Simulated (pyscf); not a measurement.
`[FH]` + `[OH][Ge]([F])([F])[F]` -> `[F][Ge]([F])([F])[F]` + `[OH2]`, a four-centre exchange (singlet surface; F–H, Ge–O broken, F–Ge, H–O formed). Optimised with ωB97X-D3(BJ)/def2-SVP in PySCF. Energies in kJ/mol from the separated reactants.

Small-basis levels: PySCF, no dispersion term, spherical d functions. Cost: rough CPU time at the saddle relative to B3LYP/6-31G*+LANL2DZ, from one job on a shared machine.

| level | barrier | reaction energy | cost |
|---|---|---|---|
| HF/STO-3G | 15.7 | -18.2 | 0.06 |
| B3LYP/STO-3G | … | -35.6 | 0.7 |
| B3LYP/3-21G | … | -33.8 | 0.9 |
| B3LYP/6-31G*+LANL2DZ | -10.9 | -45.0 | 1 |
| M06-2X/6-31G*+LANL2DZ | -12.3 | -33.7 | 2 |
| B3LYP/6-311+G**+LANL2DZ | 42.1 | -7.1 | 1 |
| B3LYP/def2-SVP | -0.1 | -20.2 | 1 |
| ωB97M-D3(BJ)/def2-TZVP | … | -14.6 | – |

Task: Fill in the missing entries.

Result: 
- B3LYP/STO-3G, barrier: -117.0
- B3LYP/3-21G, barrier: -116.3
- ωB97M-D3(BJ)/def2-TZVP, barrier: 33.0

Against the last row the barrier runs from -150.1 (B3LYP/STO-3G) to +9.0 kJ/mol (B3LYP/6-311+G**+LANL2DZ). At B3LYP/STO-3G, B3LYP/3-21G, B3LYP/6-31G*+LANL2DZ, M06-2X/6-31G*+LANL2DZ and, barely, B3LYP/def2-SVP this geometry lies under the separated reactants, so the entry may be no barrier of that level: it is a single point on another level's saddle. ωB97M-D3(BJ)/def2-TZVP has limits of its own. On the reactant side the descent ends in a complex, 18.5 kJ/mol under the separated species and 51.5 kJ/mol under the saddle at ωB97X-D3(BJ)/def2-TZVP. On the product side the descent ends in an adduct with a Ge–O contact, 43.7 kJ/mol under the separated species and 89.8 kJ/mol under the saddle at ωB97X-D3(BJ)/def2-TZVP. What is counted as broken (Ge–O) persists as a longer contact in the product adduct; parting that adduct is a step of its own. One saddle was located; it need not be the lowest between these sides. In the def2 sets elements up to Kr have no core potential.
